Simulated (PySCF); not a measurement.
Cards and structures have been mixed up. Pair them.

Structures:
1. `[CH3][GeH-][PH2]`
2. `[NH2]` [radical]
3. `ClC1=CC=N[Se]1`
4. `CC(C)(F)S(C)(=O)=O`
5. `c1ccc(/N=N/c2ccccc2)cc1`

Card P (geometry PBE0-D3(BJ)/def2-SVP):
- Rotational constants A, B, C: 2.738, 0.294, 0.266 GHz
- Static isotropic polarisability (B3LYP/def2-SVPD): 184.0 au
- Lowest singlet excitation (TDDFT B3LYP/def2-SVPD): 2.49 eV (497 nm, f = 0.000)
- Point group: C2h
- HOMO energy (B3LYP/def2-SVPD): -6.43 eV
- Largest of the computed one-bond spin–spin couplings (means over like bonds) (B3LYP/pcJ-1, spin–dipole term left out): 13C–1H +171.5 (×4), 13C–1H +167.9 (×4), 13C–1H +167.3 (×2) Hz
- Lowest triplet excitation (Tamm–Dancoff) (TDA B3LYP/def2-SVPD): 1.84 eV

Card Q (geometry PBE0-D3(BJ)/def2-SVP):
* Rotational constants A, B, C: 668.283, 391.716, 246.960 GHz
* Point group: C2v
* Largest isotropic hyperfine couplings (means over sets of like nuclei) (unrestricted B3LYP/IGLO-III on N, pcH-1 on H): 1H -63.4 (×2), 14N +27.8 MHz
* Dipole moment (PBE0-D3(BJ)/def2-SVP): 1.95 D
* Isotropic g value (unrestricted B3LYP/IGLO-III on N, pcH-1 on H, mean-field spin–orbit): 2.00435

Card R (geometry PBE0-D3(BJ)/def2-SVP):
- Rotational constants A, B, C: 3.606, 1.629, 1.122 GHz
- Static isotropic polarisability (B3LYP/def2-SVPD): 79.2 au
- HOMO energy (B3LYP/def2-SVPD): -7.32 eV
- Isotropic shieldings of nuclei other than C and H, by class (GIAO KT3/pcSseg-2): -95 (1 N), 707 (1 Cl), 741 (1 Se) ppm
- Core binding energies (ΔSCF SCAN, pcX-2 on the ionised atom, pcseg-1 elsewhere, spin-free X2C, 2p3/2 from a spin–orbit splitting computed afterwards within the 2p shell): Cl2p3/2 207.0, C1s 290.9, C1s 291.7, C1s 292.5, N1s 404.9, Cl1s 2829.6 eV
- 13C chemical shifts (computed TMS as zero) by class (GIAO KT3/pcSseg-2): 168.0 (1 C), 155.4 (1 C), 122.3 (1 C) ppm

Card S (geometry PBE0-D3(BJ)/def2-SVP):
- Rotational constants A, B, C: 8.223, 3.039, 2.346 GHz
- 13C chemical shifts (computed TMS as zero) by class (GIAO KT2/pcSseg-2): 5.5 (1 C) ppm
- Isotropic shieldings of nuclei other than C and H, by class (GIAO KT2/pcSseg-2): 528 (1 P), 1542 (1 Ge) ppm
- Core binding energies (ΔSCF SCAN, pcX-2 on the ionised atom, pcseg-1 elsewhere, spin-free X2C, 2p3/2 from a spin–orbit splitting computed afterwards within the 2p shell): P2p3/2 130.5, C1s 284.8, P1s 2144.1 eV

Card T (geometry PBE0-D3(BJ)/def2-SVP):
* Rotational constants A, B, C: 2.333, 1.542, 1.515 GHz
* Static isotropic polarisability (B3LYP/def2-SVPD): 77.9 au
* 13C chemical shifts (computed TMS as zero) by class (GIAO PBE0/pcSseg-1): 110.5 (1 C), 36.3 (1 C), 21.2 (2 C) ppm
* Isotropic shieldings of nuclei other than C and H, by class (GIAO PBE0/pcSseg-1): 132 (2 O), 345 (1 F), 176 (1 S) ppm
* Vertical ionisation energy (ΔSCF B3LYP/def2-SVPD): 10.21 eV
* Lowest singlet excitation (TDDFT B3LYP/def2-SVPD): 7.25 eV (171 nm, f = 0.010)

Species are written as SMILES; each is one conformer at its optimised geometry, gas phase, non-relativistic unless stated. Electronic properties by PySCF. Hyperfine couplings of like nuclei are means over topologically equivalent atoms, whose single values can differ widely in one geometry. NMR classes are plain means over equivalent atoms (diastereotopic ones count apart unless rotation or inversion swaps them), as if these changed places fast.

Which card belongs to which structure?

P = 5, Q = 2, R = 3, S = 1, T = 4. What ties each card to its structure:
- 1 (card S), [CH6GeP]-, monoisotopic mass 122.9 u, 3 heavy atoms: 1 C in 1 class; core lines of C and P; an asymmetric top with C = 2.346 GHz. NMR values of atoms bound to Ge lack the spin–orbit term that these neighbours bring.
- 2 (card Q), NH2, monoisotopic mass 16.0 u, 1 heavy atom: point group C2v; an asymmetric top with C = 246.960 GHz, the highest such constant on the cards; dipole 1.95 D; an open shell with its largest isotropic coupling to 1H.
- 3 (card R), C3H2ClNSe, monoisotopic mass 166.9 u, 6 heavy atoms: 3 C in 3 classes; core lines of C, Cl and N; the least shielded carbon (168.0 ppm) is an aromatic C–Cl carbon; an asymmetric top with C = 1.122 GHz; polarisability 79.2 au for 78 electrons. NMR values of atoms bound to Se lack the spin–orbit term that these neighbours bring.
- 4 (card T), C4H9FO2S, monoisotopic mass 140.0 u, 8 heavy atoms: 4 C in 3 classes; the least shielded carbon (110.5 ppm) is an sp3 C–F carbon; an asymmetric top with C = 1.515 GHz; polarisability 77.9 au for 74 electrons, the smallest shown.
- 5 (card P), C12H10N2, monoisotopic mass 182.1 u, 14 heavy atoms: point group C2h; an asymmetric top with C = 0.266 GHz, the lowest such constant on the cards; polarisability 184.0 au for 96 electrons, the largest shown.

Timing: 15 timed runs behind this (inputs of 3 to 24 atoms) took 1.4 s to 6.7 min of wall time each (median 35 s), on 1 to 2 threads of Intel Xeon (where recorded). Among them: KT2/pcSseg-2 NMR shielding (9 atoms), 21 s on one thread; PBE0/pcSseg-1 NMR shielding (17 atoms), 30 s on one thread; PBE0-D3(BJ)/def2-SVP geometry optimisation (5 runs, 3 to 24 atoms), 1.4 s to 6.7 min each on 1 to 2 threads; KT3/pcSseg-2 NMR shielding (8 atoms), 45 s on one thread; TDDFT B3LYP/def2-SVPD (3 runs, 8 to 24 atoms), 2 to 5.3 min each on 1 to 2 threads; B3LYP/pcJ-1 indirect spin-spin coupling (24 atoms), 2.9 min on 2 threads. Each time covers all that its run computed. Some hosts were shared, so the times are rough.
